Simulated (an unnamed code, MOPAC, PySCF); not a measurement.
Pair of molecules: HCl (SMILES Cl) (first 2 atoms) with H2S (SMILES S); geometry from B3LYP-D3(BJ)/def2-TZVP.
(charge 0, multiplicity 1):
```xyz
5

Cl     0.5536     0.1862    -0.6266
H      0.4726     0.3489     0.6605
S      0.2802     0.4293     3.0391
H     -0.8509    -0.2950     3.0163
H      1.0503    -0.6622     3.1824
```

Counterpoise-corrected where a basis set is named; no monomer relaxation. Rows marked so take none.

Cores are frozen in the correlated methods. CBS: X⁻³ extrapolation of the correlation energy, Hartree–Fock from the larger set. Rows in 6-31G*, LANL2DZ carry no dispersion term and start afresh at each structure (6-31G* with six Cartesian d functions). MP2/6-31G* freezes PySCF's default core. LANL2DZ brings its own core potentials from Na on. The state that PM3, PM6 reach isn't checked.

Codes used: unnamed code (Gaussian orbitals); MOPAC for PM3, PM6 (differences of heats of formation); PySCF for 6-31G* rows, LANL2DZ rows, the dispersion terms. Values without a source in brackets are computed.

Other levels give for the interaction energy: PBE/def2-TZVPPD -181.5; B3LYP/def2-TZVPPD -123.6; B3LYP-D3(BJ)/def2-TZVPPD -185.5; wB97M-V/def2-TZVPPD -146.7; CCSD(T)/CBS(aug-cc-pV(T+d)Z, aug-cc-pV(Q+d)Z) -151.9 meV.

Question: What do these common cheap choices give for the same quantity: PM3, PM6, HF/6-31G*, HF/6-31G* (no counterpoise), BP86/6-31G* (no counterpoise), B3LYP/6-31G* (no counterpoise), B3LYP/LANL2DZ (no counterpoise), MP2/6-31G*?

Answer: PM3 -181.3; PM6 -50.2; HF/6-31G* -28.9; HF/6-31G* (no counterpoise) -55.0; BP86/6-31G* (no counterpoise) -175.2; B3LYP/6-31G* (no counterpoise) -155.0; B3LYP/LANL2DZ (no counterpoise) -151.5; MP2/6-31G* -78.3 meV. They span -181.3 to -28.9 meV.

The unnamed code is a first-principles code.
